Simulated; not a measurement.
The same path of CH6Si (8 atoms, charge 0, multiplicity 1) was run twice with different band settings. Made: H2–H3.

Method: RKS PBE0-D4/def2-SVP.

Relaxed end points:

```xyz
8
Properties=species:S:1:pos:R:3
Si 0.179 -0.033 0.135
H 0.574 -0.276 1.557
H 1.423 0.214 -0.659
H -0.659 1.205 0.087
C -0.769 -1.502 -0.553
H -1.671 -1.702 0.046
H -1.083 -1.315 -1.591
H -0.146 -2.410 -0.543
```

```xyz
8
Properties=species:S:1:pos:R:3
Si 0.260 0.145 -0.754
H 0.621 -0.041 1.090
H 1.326 -0.078 0.668
H -0.652 1.062 0.062
C -0.753 -1.482 -0.621
H -1.263 -1.685 0.331
H -1.541 -1.383 -1.391
H -0.151 -2.358 -0.906
```

Common settings: spring 5.0 eV/Å²; optimiser quadratic models (default); start path through a guess of the saddle point; force threshold 0.05 eV/Å; iteration limit 60; end points relaxed.

| run | movable images | climbing image |
| --- | --- | --- |
| 1 | 9 | yes |
| 2 | 8 | no |

Problem. What does each run give, and how far can it be trusted?

Solution. Run 1: converged after 13 iterations, highest image 2.644 eV above the first end. A vibrational analysis at the climbing image gives one clearly imaginary mode, 1002i cm⁻¹: a first-order saddle point.
Run 2: converged after 14 iterations, highest image 2.585 eV above the first end. No image climbed, so the highest image needn't sit at the top of the path.

Wall times: PBE0-D4/def2-SVP relaxation (2 runs, 8 atoms), 4.7 to 7.2 s each; PBE0-D4/def2-SVP vibrational analysis, 26 s; PBE0-D4/def2-SVP path search (2 runs, 8 atoms), 84 to 89 s each. They ran on one thread of Intel Xeon 6975P-C (Granite Rapids). The times give a sense of scale, and aren't a controlled comparison. The hosts were shared, so the times are rough. The program was a development build.
